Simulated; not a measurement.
`C=C(F)C(=N)O` → 3 C• + F• + 4 H• + N• + O•  (atomization)

Computed with an electronic-structure code on PBE0-D4/def2-TZVP structures; ΔE is electronic, products minus reactants. CCSD(T)/CBS adds triple-zeta CCSD(T) − MP2 to the extrapolated MP2 energy (def2 sets, frozen cores). This one scheme is used for every species, atoms too. DFT in def2-TZVPP. Open shells (•) are unrestricted, without spin–orbit coupling. Spin–orbit coupling would lower the free atoms: a little for C, F, O. Each species was taken in one conformer, which may not be the lowest.

`C=C(F)C(=N)O`:

Z-matrix (Å, degrees):
```
C
C 1 1.322
H 1 1.080 2 120.4
H 1 1.081 2 120.6 3 -178.7
F 2 1.333 1 120.7 3 177.8
C 2 1.484 1 125.5 3 -1.2
N 6 1.263 2 127.1 1 -25.9
O 6 1.337 2 112.0 1 153.5
H 7 1.014 6 111.8 2 -3.5
H 8 0.967 6 106.1 2 179.2
```

```json
{"level": "r2SCAN-D4", "ΔE (kJ/mol)": "4252.3", "difference from CCSD(T)/CBS": "32.0"}
{"level": "ωB97M-V", "ΔE (kJ/mol)": "4250.6", "difference from CCSD(T)/CBS": "30.3"}
{"level": "PBE", "ΔE (kJ/mol)": "4409.4", "difference from CCSD(T)/CBS": "189.1"}
{"level": "PBE0", "ΔE (kJ/mol)": "4257.2", "difference from CCSD(T)/CBS": "36.9"}
{"level": "HF/def2-TZVPP", "ΔE (kJ/mol)": "2853.6", "difference from CCSD(T)/CBS": "-1366.7"}
{"level": "MP2/def2-TZVPP", "ΔE (kJ/mol)": "4226.8", "difference from CCSD(T)/CBS": "6.5"}
{"level": "CCSD(T)/def2-TZVPP", "ΔE (kJ/mol)": "4095.1", "difference from CCSD(T)/CBS": "-125.2"}
{"level": "HF/def2-QZVPP", "ΔE (kJ/mol)": "2859.7", "difference from CCSD(T)/CBS": "-1360.6"}
{"level": "HF/CBS(def2)", "ΔE (kJ/mol)": "2860.6", "difference from CCSD(T)/CBS": "-1359.7"}
{"level": "MP2/CBS(def2)", "ΔE (kJ/mol)": "4351.9", "difference from CCSD(T)/CBS": "131.6"}
{"level": "CCSD(T)/CBS", "ΔE (kJ/mol)": "4220.3", "difference from CCSD(T)/CBS": "0"}
```

Largest T1 diagnostic among the species: 0.014.

The D4 term adds +29.4 kJ/mol with B3LYP and +15.3 kJ/mol with PBE0; it sums over pairs of atoms, weighted by their polarisabilities, and B3LYP, whose exchange is more repulsive, gets the larger term. In def2-TZVPP, CCSD(T) changes the Hartree–Fock value by +1241.5 kJ/mol (the triples alone add +94.0 kJ/mol) and MP2 changes it by +1373.1 kJ/mol; breaking electron pairs costs correlation energy, which Hartree–Fock lacks.

B3LYP here is the variant with VWN-RPA as its local correlation; programs differ in this.

For atomizations the MP2-based limit and the directly extrapolated one differ by several kJ/mol either way, and by 10 to 25 for some Ge, Se and Sn compounds, so smaller differences from it don't rank the levels.

Wall-clock times of runs on species here (10 atoms): PBE0-D4/def2-TZVPP single point, 2 s; r2SCAN-D4/def2-TZVPP single point, 3.4 s; wB97M-V/def2-TZVPP single point, 8 s; MP2/def2-QZVPP single point, 20 s; PBE0-D4/def2-TZVP relaxation, 61 s; CCSD(T)/def2-TZVPP single point, 2.5 min. They ran on 4 threads of Arm Neoverse V2. The hosts were shared with other jobs. The program was a development build.
